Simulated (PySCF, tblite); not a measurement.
Isomers of C4H7NO. Calculated harmonic vibrations of the isolated species, GFN2-xTB (tblite), most abundant isotopes, no scaling. Against measured fundamentals such values can be off by several per cent, at times by over 20. One conformer each.

Electronic energies: PBE0/pcSseg-1 single points on the GFN2-xTB geometries (PySCF, gas phase).

| SMILES | electronic energy, lowest = 0 (kJ/mol) |
| --- | --- |
| C/N=C\CC=O | 103.8 |
| C=CC(=O)NC | 0.0 |
| [H]/N=C(\C=C)OC | 83.4 |

**Question.** How do GFN2-xTB zero-point energies change the relative energies?

**Answer.** 
```
         SMILES  ZPE (kJ/mol)  of it from modes above 1550 cm⁻¹  electronic (kJ/mol)  with ZPE, lowest = 0 (kJ/mol)  lowest mode (cm⁻¹)  rings
     C=CC(=O)NC         272.4                             150.3                  0.0                            0.0                  71      0
[H]/N=C(\C=C)OC         272.4                             149.8                 83.4                           83.3                  70      0
     C/N=C\CC=O         270.6                             145.2                103.8                          102.0                  29      0
```

The zero-point energies span 1.8 kJ/mol, from `C/N=C\CC=O` to `C=CC(=O)NC`. The order is unchanged.

**Question.** And how do the electronic energies of GFN2-xTB itself compare?

**Answer.** `C=CC(=O)NC` 0.0; `[H]/N=C(\C=C)OC` 59.5; `C/N=C\CC=O` 62.0 kJ/mol, lowest = 0. Against the energies above, taken from the same isomer `C=CC(=O)NC`, the largest difference is 41.8 kJ/mol.

**Question.** What do entropy and thermal enthalpy add at 298.15 K and 1 bar (rigid rotor, harmonic oscillator, one conformer each)?

**Answer.** 
| SMILES | point group | symmetry number | S (J/(mol K)) | H − H(0) (kJ/mol) | ZPE + H − H(0) − TS (kJ/mol) |
| --- | --- | --- | --- | --- | --- |
| C=CC(=O)NC | Cs | 1 | 344.9 | 21.38 | 191.0 |
| [H]/N=C(\C=C)OC | Cs | 1 | 342.7 | 20.94 | 191.2 |
| C/N=C\CC=O | C1 | 1 | 363.0 | 21.68 | 184.1 |

Wall-clock times with 13 atoms in the input, where recorded: PBE0/pcSseg-1 NMR shielding in PySCF (3 runs), 9.7 to 28 s each. They ran on one thread of Arm Neoverse N1 (where recorded). The times give a sense of scale. Some hosts were shared, so the times are rough.
